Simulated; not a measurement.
Geometry (Å), basis def2-TZVPD:
```xyz
2

C      0.00000     0.00000    -0.63123
N      0.00000     0.00000     0.54106
```

Output of a run of the program:

```
Functional definition: BLYP
integrals: 0.01 GiB planned
353 factors; their error is unknown
mean field: 0.11 GiB planned
mean field evaluation 1: about -2482.7931 eV, gradient 1.1e2 eV
mean field evaluation 2: about -2349.0154 eV, gradient 2.2e2 eV
mean field evaluation 4: about -2495.6616 eV, gradient 7.8e1 eV
mean field evaluation 8: about -2508.9660 eV, gradient 2.6e0 eV
mean field evaluation 16: about -2508.9799 eV, gradient 4.7e-3 eV
mean field evaluation 32: about -2505.6351 eV, gradient 5.1e-6 eV
mean field -2508.97987270 eV, -92.2033096739 hartree, gradient 3.8e-6 eV, S^2 0.000000; 3 other end points of the search recorded, 0 dependent functions left out
the calculation of the forces begins
reference -2508.98005149 eV, -92.2033162445 hartree; 6, 6 occupied and 68, 68 virtual orbitals, 353 factors
Total energy: -2508.98005149 eV, -92.2033162445 hartree
Atom 0 at    -0.000000    -0.000000    -0.631234 Å, force    -0.000000    -0.000000    -1.072380 eV/Å
Atom 1 at     0.000000     0.000000     0.541057 Å, force     0.000000     0.000000     1.072380 eV/Å
Dipole moment:     0.000000     0.000000    -0.379869 e Å
```

### Question
Write an input that produces this run.

### Answer
One answer among several that fit: 
Input:
```yaml
crystal:
  periodic: [false, false, false]
  atoms:
    - {symbol: C, position_ang: [-0.00000000, -0.00000000, -0.63123354]}
    - {symbol: N, position_ang: [0.00000000, 0.00000000, 0.54105732]}
basis:
  gaussian:
    orbitals: def2-TZVPD
hamiltonian:
  xc: {name: BLYP}
total_charge: 1
output: {forces: true}
```
